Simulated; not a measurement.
Reaction: C2H6O (methoxymethane, SMILES COC) → C2H6O (ethanol, SMILES CCO)
Each species at its own B3LYP-D3(BJ)/def2-TZVP minimum, one conformer.

Total energies in hartree. Radicals and triplets start from unrestricted determinants; spin-orbit coupling is neglected. Cores are frozen in correlated methods. No relativity.

```csv
species,HF/cc-pVTZ,CCSD(T)/cc-pVTZ,HF/cc-pVQZ,CCSD(T)/cc-pVQZ,CCSD(T)/cc-pVDZ,CCSDT(Q)/cc-pVDZ
"1: C2H6O (methoxymethane, SMILES O(C)C)",-154.12617,-154.77674,-154.13765,-154.82561,-154.60621,-154.60785
"2: C2H6O (ethanol, SMILES C(C)O)",-154.14243,-154.79527,-154.15422,-154.84492,-154.62297,-154.62460
```

Problem. Work out the isomerisation energy (enthalpy at 298 K, B3LYP-D3(BJ) rigid-rotor harmonic-oscillator terms) in kJ/mol: take Hartree-Fock from cc-pVQZ, extrapolate the CCSD(T) correlation energy as X^-3 (X = 3, 4), and add CCSDT(Q) - CCSD(T) in cc-pVDZ. The further terms named in the bracket sum to +0.00022 hartree. 1 hartree = 2625.5 kJ/mol.

Solution. 
Species 1: correlation (64·(-0.68796) - 27·(-0.65057))/37 = -0.71524; step -0.00164; E1 = -154.13765 + (-0.71524) + (-0.00164) = -154.85453
Species 2: correlation (64·(-0.69070) - 27·(-0.65284))/37 = -0.71833; step -0.00163; E2 = -154.15422 + (-0.71833) + (-0.00163) = -154.87418
-1·E1 +1·E2 +0.00022 = -0.01943 hartree = -51.0 kJ/mol. From measured enthalpies of formation at 298 K: -12.1 kcal/mol (Active Thermochemical Tables 1.112 (ions: stationary electron), as tabulated in the package chemicals). The calculations leave out spin-orbit terms. The composite differs from it by -0.5 kJ/mol; core, relativistic and spin-orbit terms are not in it.
